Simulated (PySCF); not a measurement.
# HNO: core binding energies at several levels of theory

How much do the core binding energies of HNO (`N=O`) depend on the level of theory, and what does each level cost?

The runs use PySCF 2.14.0, with density-fitted response routines of our own; the level of theory stands in each step. All values are computed, except where a source is named. Atoms are numbered from 0 throughout.

### Step 1. Starting geometry

3 atoms, charge 0, multiplicity 1; geometry from: GFN2-xTB. The atoms were then displaced at random by about 0.01 Å, so the start is not that level's minimum.

Bonds of the start (Å): N0–O1 1.17, N0–H2 1.08.

### Step 2. Relaxing the molecule at PBE0-D3(BJ)/def2-SVP

The job: settings as JSON, then the geometry in Å.

```
{"job": {"xc": "PBE0", "basis": "def2-SVP", "d3": "d3bj", "grid": 1, "shake": 0.01, "kind": "geom"}, "charge": 0, "multiplicity": 1}
N     -0.031930     0.391130     0.001380
O      0.967300    -0.213170    -0.013690
H     -0.929360    -0.212910    -0.006870
```

Command:

```sh
> OMP_NUM_THREADS=1 python probes_run.py task.json out
```

This one command runs all jobs of the session in turn.

What it wrote:

```text
step   0  E = -130.22638969  max force = 0.038148
step   1  E = -130.22703379  max force = 0.030172
step   2  E = -130.22831895  max force = 0.008842
step   3  E = -130.22846145  max force = 0.003991
step   4  E = -130.22852531  max force = 0.000729
step   5  E = -130.22852575  max force = 0.000095
optimisation converged
```

It took 3.1 s on 1 thread of Arm Neoverse N1, shared host; peak memory 0.24 GiB.

Relaxation path:

| step | energy from step 0 (eV) | largest force component (eV/Å) |
| --- | --- | --- |
| 0 | 0.0000 | 1.9616 |
| 1 | -0.0175 | 1.5515 |
| 2 | -0.0525 | 0.4547 |
| 3 | -0.0564 | 0.2052 |
| 4 | -0.0581 | 0.0375 |
| 5 | -0.0581 | 0.0049 |

Distances of close pairs at the start and the end, largest changes first:

| bond | before (Å) | after (Å) | change (Å) |
| --- | --- | --- | --- |
| N0–O1 | 1.168 | 1.189 | +0.021 |
| N0–H2 | 1.082 | 1.071 | -0.011 |

The end geometry stands in the next job.

| at the end point | value |
| --- | --- |
| point group (found at 0.08 Å tolerance) | Cs |
| rotational constants (GHz, main isotopes) | 554.9, 43.629, 40.449 |
| dipole moment (D) | 1.69 |

### Step 3. Core holes by ΔSCF: SCAN, X2C

The job: settings as JSON, then the geometry in Å.

```
{"job": {"kind": "xps"}, "charge": 0, "multiplicity": 1}
N     -0.344650     0.226359    -0.184663
O     -0.271068    -0.703293     0.552794
H      0.630048     0.441624    -0.572153
```

With the program's defaults for keys left out, this is: delta-SCF UKS SCAN, pcX-2 on the ionised atom, pcseg-1 elsewhere, spin-free X2C.

What it wrote:

```text
ground state, core basis on atom 0 (N), 64 functions
  cycle   1  E = -130.45451988  |g| = 5.22e-01
  cycle   2  E = -130.11212528  |g| = 1.41e+00
  cycle   3  E = -130.50437815  |g| = 6.89e-02
  cycle   4  E = -130.50513562  |g| = 2.63e-02
  cycle   5  E = -130.50526970  |g| = 8.89e-03
  cycle   6  E = -130.50528667  |g| = 1.08e-03
  cycle   7  E = -130.50528626  |g| = 1.61e-04
  E(ground) = -130.50787981 Eh
hole in N 1s of atom 0
  cycle   1  E = -114.79236661  |g| = 1.82e+00
  cycle   2  E = -113.57597980  |g| = 2.38e+00
  cycle   3  E = -114.96651237  |g| = 1.13e+00
  cycle   4  E = -115.36024497  |g| = 4.62e-01
  cycle   5  E = -115.44313660  |g| = 5.03e-02
  cycle   6  E = -115.44632775  |g| = 2.83e-02
  cycle   7  E = -115.45113074  |g| = 3.86e-02
  cycle   8  E = -115.44763232  |g| = 2.74e-02
  cycle   9  E = -115.44605795  |g| = 1.82e-02
  cycle  10  E = -115.44603086  |g| = 1.33e-02
  cycle  11  E = -115.44626124  |g| = 9.73e-03
  cycle  12  E = -115.44642148  |g| = 5.24e-03
  cycle  13  E = -115.44643769  |g| = 3.20e-03
  cycle  14  E = -115.44645300  |g| = 1.73e-03
  cycle  15  E = -115.44645575  |g| = 1.22e-03
  cycle  16  E = -115.44645386  |g| = 6.51e-04
  cycle  17  E = -115.44645453  |g| = 2.99e-04
  E(ion) = -115.44819278 Eh   <S^2> = 0.9031   hole on atom = 1.000   binding energy = 409.795 eV
ground state, core basis on atom 1 (O), 64 functions
  cycle   1  E = -130.51887581  |g| = 9.47e-02
  cycle   2  E = -130.51817596  |g| = 6.80e-02
  cycle   3  E = -130.51722226  |g| = 9.87e-02
  cycle   4  E = -130.51899567  |g| = 5.82e-03
  cycle   5  E = -130.51900319  |g| = 2.51e-04
  E(ground) = -130.52138193 Eh
hole in O 1s of atom 1
  cycle   1  E = -109.83650992  |g| = 2.20e+00
  cycle   2  E = -109.21803730  |g| = 2.30e+00
  cycle   3  E = -110.36071334  |g| = 8.79e-01
  cycle   4  E = -110.56582264  |g| = 3.63e-01
  cycle   5  E = -110.61929219  |g| = 4.37e-02
  cycle   6  E = -110.62009155  |g| = 1.47e-02
  cycle   7  E = -110.62029039  |g| = 6.30e-03
  cycle   8  E = -110.62052314  |g| = 8.32e-03
  cycle   9  E = -110.62025532  |g| = 5.04e-03
  cycle  10  E = -110.62017753  |g| = 2.78e-03
  cycle  11  E = -110.62018075  |g| = 1.72e-03
  cycle  12  E = -110.62017985  |g| = 9.96e-04
  cycle  13  E = -110.62017989  |g| = 2.00e-04
  E(ion) = -110.62369541 Eh   <S^2> = 0.7825   hole on atom = 1.000   binding energy = 541.444 eV
```

Run time: 3.4 s. Hardware: 1 thread of Arm Neoverse N1, shared host; peak memory 0.26 GiB.

The holes in one table. −ε is the ground-state orbital energy:

| hole | stands for | environment | ΔSCF (eV) | −ε (eV) | ⟨S²⟩ |
| --- | --- | --- | --- | --- | --- |
| N1s on N0 | N0 | nitroso nitrogen | 409.79 (doubtful) | 389.4 | 0.903 |
| O1s on O1 | O1 | oxygen bonded to N | 541.44 | 518.8 | 0.783 |

Doubtful: the ion did not converge, its hole moved, or its ⟨S²⟩ is well above 0.75.

### Step 4. Core holes by ΔSCF: r2SCAN, X2C

The job: settings as JSON, then the geometry in Å.

```
{"job": {"kind": "xps", "xc": "r2SCAN"}, "charge": 0, "multiplicity": 1}
N     -0.344650     0.226359    -0.184663
O     -0.271068    -0.703293     0.552794
H      0.630048     0.441624    -0.572153
```

Method: delta-SCF UKS r2SCAN, pcX-2 on the ionised atom, pcseg-1 elsewhere, spin-free X2C.

What it wrote:

```text
ground state, core basis on atom 0 (N), 64 functions
  cycle   1  E = -130.43362653  |g| = 5.53e-01
  cycle   2  E = -130.04093694  |g| = 1.50e+00
  cycle   3  E = -130.48983946  |g| = 7.54e-02
  cycle   4  E = -130.49075218  |g| = 2.94e-02
  cycle   5  E = -130.49093121  |g| = 8.79e-03
  cycle   6  E = -130.49094680  |g| = 5.35e-04
  cycle   7  E = -130.49094741  |g| = 1.11e-04
  E(ground) = -130.49057948 Eh
hole in N 1s of atom 0
  cycle   1  E = -114.78680998  |g| = 1.82e+00
  cycle   2  E = -113.56157311  |g| = 2.38e+00
  cycle   3  E = -114.95585989  |g| = 1.12e+00
  cycle   4  E = -115.34030753  |g| = 4.74e-01
  cycle   5  E = -115.42860632  |g| = 5.30e-02
  cycle   6  E = -115.43025035  |g| = 1.61e-02
  cycle   7  E = -115.43142985  |g| = 1.73e-02
  cycle   8  E = -115.43157932  |g| = 1.81e-02
  cycle   9  E = -115.43067152  |g| = 6.96e-03
  cycle  10  E = -115.43084160  |g| = 2.67e-03
  cycle  11  E = -115.43086351  |g| = 1.32e-03
  cycle  12  E = -115.43086229  |g| = 5.63e-04
  cycle  13  E = -115.43086117  |g| = 9.72e-05
  E(ion) = -115.43039066 Eh   <S^2> = 0.8486   hole on atom = 1.000   binding energy = 409.809 eV
ground state, core basis on atom 1 (O), 64 functions
  cycle   1  E = -130.50451944  |g| = 1.10e-01
  cycle   2  E = -130.50066950  |g| = 1.53e-01
  cycle   3  E = -130.50361734  |g| = 8.65e-02
  cycle   4  E = -130.50500847  |g| = 8.75e-04
  cycle   5  E = -130.50500844  |g| = 4.18e-04
  E(ground) = -130.50521203 Eh
hole in O 1s of atom 1
  cycle   1  E = -109.83017238  |g| = 2.20e+00
  cycle   2  E = -109.17290551  |g| = 2.32e+00
  cycle   3  E = -110.35670235  |g| = 8.63e-01
  cycle   4  E = -110.55193650  |g| = 3.68e-01
  cycle   5  E = -110.60612886  |g| = 4.48e-02
  cycle   6  E = -110.60699693  |g| = 1.39e-02
  cycle   7  E = -110.60709226  |g| = 2.52e-03
  cycle   8  E = -110.60710450  |g| = 1.12e-03
  cycle   9  E = -110.60710678  |g| = 3.60e-04
  E(ion) = -110.60707996 Eh   <S^2> = 0.7762   hole on atom = 1.000   binding energy = 541.456 eV
```

Wall time 2.8 s (1 thread of Arm Neoverse N1, shared host); peak memory 0.26 GiB.

Binding energies by hole, beside the orbital energy of the ground state; the difference holds orbital relaxation and, for a density functional, its self-interaction error:

| hole | stands for | environment | ΔSCF (eV) | −ε (eV) | ⟨S²⟩ |
| --- | --- | --- | --- | --- | --- |
| N1s on N0 | N0 | nitroso nitrogen | 409.81 | 388.9 | 0.849 |
| O1s on O1 | O1 | oxygen bonded to N | 541.46 | 518.3 | 0.776 |

### Step 5. Core-electron binding energies: B3LYP, X2C

The job: settings as JSON, then the geometry in Å.

```
{"job": {"kind": "xps", "xc": "B3LYP"}, "charge": 0, "multiplicity": 1}
N     -0.344650     0.226359    -0.184663
O     -0.271068    -0.703293     0.552794
H      0.630048     0.441624    -0.572153
```

With the program's defaults for keys left out, this is: delta-SCF UKS B3LYP, pcX-2 on the ionised atom, pcseg-1 elsewhere, spin-free X2C.

What it wrote:

```text
ground state, core basis on atom 0 (N), 64 functions
  cycle   1  E = -130.49859671  |g| = 5.83e-01
  cycle   2  E = -130.20814963  |g| = 1.38e+00
  cycle   3  E = -130.56246179  |g| = 5.33e-02
  cycle   4  E = -130.56290341  |g| = 1.75e-02
  cycle   5  E = -130.56295336  |g| = 7.43e-03
  cycle   6  E = -130.56296423  |g| = 8.86e-04
  cycle   7  E = -130.56296466  |g| = 1.29e-04
  E(ground) = -130.56301004 Eh
hole in N 1s of atom 0
  cycle   1  E = -114.85608907  |g| = 1.83e+00
  cycle   2  E = -113.89173712  |g| = 2.31e+00
  cycle   3  E = -115.19838705  |g| = 9.24e-01
  cycle   4  E = -115.45881298  |g| = 3.25e-01
  cycle   5  E = -115.49872605  |g| = 3.13e-02
  cycle   6  E = -115.49932222  |g| = 8.90e-03
  cycle   7  E = -115.49951701  |g| = 5.68e-03
  cycle   8  E = -115.49971258  |g| = 3.38e-03
  cycle   9  E = -115.49974559  |g| = 1.24e-03
  cycle  10  E = -115.49974689  |g| = 2.78e-04
  E(ion) = -115.49977930 Eh   <S^2> = 0.8058   hole on atom = 1.000   binding energy = 409.891 eV
ground state, core basis on atom 1 (O), 64 functions
  cycle   1  E = -130.57729927  |g| = 7.09e-02
  cycle   2  E = -130.57654798  |g| = 7.35e-02
  cycle   3  E = -130.57702691  |g| = 5.05e-02
  cycle   4  E = -130.57747355  |g| = 2.82e-03
  cycle   5  E = -130.57747588  |g| = 2.57e-04
  E(ground) = -130.57749155 Eh
hole in O 1s of atom 1
  cycle   1  E = -109.90424923  |g| = 2.21e+00
  cycle   2  E = -109.37570760  |g| = 2.27e+00
  cycle   3  E = -110.54152261  |g| = 6.65e-01
  cycle   4  E = -110.65051128  |g| = 2.88e-01
  cycle   5  E = -110.68207769  |g| = 2.60e-02
  cycle   6  E = -110.68239110  |g| = 5.90e-03
  cycle   7  E = -110.68242052  |g| = 1.84e-03
  cycle   8  E = -110.68242935  |g| = 7.76e-04
  cycle   9  E = -110.68243033  |g| = 2.77e-04
  E(ion) = -110.68244682 Eh   <S^2> = 0.7672   hole on atom = 1.000   binding energy = 541.372 eV
```

Run time: 2.5 s. Hardware: 1 thread of Arm Neoverse N1, shared host; peak memory 0.27 GiB.

The holes in one table. −ε is the ground-state orbital energy:

| hole | stands for | environment | ΔSCF (eV) | −ε (eV) | ⟨S²⟩ |
| --- | --- | --- | --- | --- | --- |
| N1s on N0 | N0 | nitroso nitrogen | 409.89 | 393.3 | 0.806 |
| O1s on O1 | O1 | oxygen bonded to N | 541.37 | 523.1 | 0.767 |

### Step 6. X-ray photoelectron lines: PBE0, X2C

The job: settings as JSON, then the geometry in Å.

```
{"job": {"kind": "xps", "xc": "PBE0"}, "charge": 0, "multiplicity": 1}
N     -0.344650     0.226359    -0.184663
O     -0.271068    -0.703293     0.552794
H      0.630048     0.441624    -0.572153
```

Level: delta-SCF UKS PBE0, pcX-2 on the ionised atom, pcseg-1 elsewhere, spin-free X2C.

What it wrote:

```text
ground state, core basis on atom 0 (N), 64 functions
  cycle   1  E = -130.35824340  |g| = 5.61e-01
  cycle   2  E = -130.13610060  |g| = 1.24e+00
  cycle   3  E = -130.41807604  |g| = 4.55e-02
  cycle   4  E = -130.41840737  |g| = 1.07e-02
  cycle   5  E = -130.41842516  |g| = 3.97e-03
  cycle   6  E = -130.41842781  |g| = 8.36e-04
  cycle   7  E = -130.41842778  |g| = 1.41e-04
  E(ground) = -130.41848967 Eh
hole in N 1s of atom 0
  cycle   1  E = -114.73089001  |g| = 1.83e+00
  cycle   2  E = -113.93622920  |g| = 2.18e+00
  cycle   3  E = -115.11013198  |g| = 8.69e-01
  cycle   4  E = -115.34506781  |g| = 2.83e-01
  cycle   5  E = -115.37526229  |g| = 2.74e-02
  cycle   6  E = -115.37588279  |g| = 1.05e-02
  cycle   7  E = -115.37620992  |g| = 7.55e-03
  cycle   8  E = -115.37661795  |g| = 4.85e-03
  cycle   9  E = -115.37667129  |g| = 1.54e-03
  cycle  10  E = -115.37667221  |g| = 4.23e-04
  E(ion) = -115.37671414 Eh   <S^2> = 0.8354   hole on atom = 1.000   binding energy = 409.308 eV
ground state, core basis on atom 1 (O), 64 functions
  cycle   1  E = -130.43278536  |g| = 9.51e-02
  cycle   2  E = -130.43186257  |g| = 8.17e-02
  cycle   3  E = -130.43224152  |g| = 6.71e-02
  cycle   4  E = -130.43303096  |g| = 4.10e-04
  cycle   5  E = -130.43303082  |g| = 9.13e-05
  E(ground) = -130.43305686 Eh
hole in O 1s of atom 1
  cycle   1  E = -109.77788245  |g| = 2.21e+00
  cycle   2  E = -109.37756309  |g| = 2.16e+00
  cycle   3  E = -110.43778491  |g| = 6.14e-01
  cycle   4  E = -110.53485420  |g| = 2.51e-01
  cycle   5  E = -110.55852255  |g| = 2.12e-02
  cycle   6  E = -110.55875826  |g| = 5.43e-03
  cycle   7  E = -110.55879756  |g| = 2.33e-03
  cycle   8  E = -110.55881413  |g| = 1.05e-03
  cycle   9  E = -110.55881568  |g| = 3.16e-04
  E(ion) = -110.55884345 Eh   <S^2> = 0.7717   hole on atom = 1.000   binding energy = 540.805 eV
```

Run time: 2.4 s. Hardware: 1 thread of Arm Neoverse N1, shared host; peak memory 0.27 GiB.

The holes in one table. −ε is the ground-state orbital energy:

| hole | stands for | environment | ΔSCF (eV) | −ε (eV) | ⟨S²⟩ |
| --- | --- | --- | --- | --- | --- |
| N1s on N0 | N0 | nitroso nitrogen | 409.31 | 395.0 | 0.835 |
| O1s on O1 | O1 | oxygen bonded to N | 540.80 | 525.2 | 0.772 |

### Step 7. Core holes by ΔSCF: PBE, X2C

The job: settings as JSON, then the geometry in Å.

```
{"job": {"kind": "xps", "xc": "PBE"}, "charge": 0, "multiplicity": 1}
N     -0.344650     0.226359    -0.184663
O     -0.271068    -0.703293     0.552794
H      0.630048     0.441624    -0.572153
```

Level: delta-SCF UKS PBE, pcX-2 on the ionised atom, pcseg-1 elsewhere, spin-free X2C.

What it wrote:

```text
ground state, core basis on atom 0 (N), 64 functions
  cycle   1  E = -130.36781833  |g| = 5.75e-01
  cycle   2  E = -129.81450903  |g| = 1.75e+00
  cycle   3  E = -130.42863291  |g| = 8.55e-02
  cycle   4  E = -130.42964899  |g| = 4.18e-02
  cycle   5  E = -130.43000515  |g| = 1.31e-02
  cycle   6  E = -130.43004138  |g| = 4.33e-04
  cycle   7  E = -130.43004199  |g| = 1.14e-04
  E(ground) = -130.43012139 Eh
hole in N 1s of atom 0
  cycle   1  E = -114.76143584  |g| = 1.84e+00
  cycle   2  E = -113.23162539  |g| = 2.59e+00
  cycle   3  E = -114.90677486  |g| = 1.17e+00
  cycle   4  E = -115.27261273  |g| = 5.65e-01
  cycle   5  E = -115.39933290  |g| = 1.02e-01
  cycle   6  E = -115.40355391  |g| = 1.47e-02
  cycle   7  E = -115.40633246  |g| = 3.67e-02
  cycle   8  E = -115.40508255  |g| = 2.84e-02
  cycle   9  E = -115.40317939  |g| = 1.80e-02
  cycle  10  E = -115.40415683  |g| = 2.70e-02
  cycle  11  E = -115.40407333  |g| = 1.29e-02
  cycle  12  E = -115.40431701  |g| = 2.12e-02
  cycle  13  E = -115.40380397  |g| = 9.46e-03
  cycle  14  E = -115.40368212  |g| = 9.35e-03
  cycle  15  E = -115.40367587  |g| = 8.86e-03
  cycle  16  E = -115.40365853  |g| = 9.55e-03
  cycle  17  E = -115.40367924  |g| = 4.68e-03
  cycle  18  E = -115.40364976  |g| = 7.73e-03
  cycle  19  E = -115.40368158  |g| = 3.85e-04
  cycle  20  E = -115.40368170  |g| = 4.15e-04
  E(ion) = -115.40373857 Eh   <S^2> = 0.7856   hole on atom = 1.000   binding energy = 408.889 eV
ground state, core basis on atom 1 (O), 64 functions
  cycle   1  E = -130.44440007  |g| = 1.17e-01
  cycle   2  E = -130.44147866  |g| = 1.33e-01
  cycle   3  E = -130.44155057  |g| = 1.31e-01
  cycle   4  E = -130.44469137  |g| = 2.65e-03
  cycle   5  E = -130.44469160  |g| = 8.88e-04
  cycle   6  E = -130.44469184  |g| = 9.95e-05
  E(ground) = -130.44472246 Eh
hole in O 1s of atom 1
  cycle   1  E = -109.80202861  |g| = 2.23e+00
  cycle   2  E = -108.86685328  |g| = 2.54e+00
  cycle   3  E = -110.24753303  |g| = 1.00e+00
  cycle   4  E = -110.50110801  |g| = 4.35e-01
  cycle   5  E = -110.57697348  |g| = 7.34e-02
  cycle   6  E = -110.57916866  |g| = 2.29e-02
  cycle   7  E = -110.57937097  |g| = 1.57e-03
  cycle   8  E = -110.57937222  |g| = 5.11e-04
  cycle   9  E = -110.57937224  |g| = 1.33e-04
  E(ion) = -110.57940695 Eh   <S^2> = 0.7652   hole on atom = 1.000   binding energy = 540.563 eV
```

It took 2.1 s on 1 thread of Arm Neoverse N1, shared host; peak memory 0.27 GiB.

The holes in one table. −ε is the ground-state orbital energy:

| hole | stands for | environment | ΔSCF (eV) | −ε (eV) | ⟨S²⟩ |
| --- | --- | --- | --- | --- | --- |
| N1s on N0 | N0 | nitroso nitrogen | 408.89 | 383.9 | 0.786 |
| O1s on O1 | O1 | oxygen bonded to N | 540.56 | 512.7 | 0.765 |

(Part 1 of 3 ends here.)
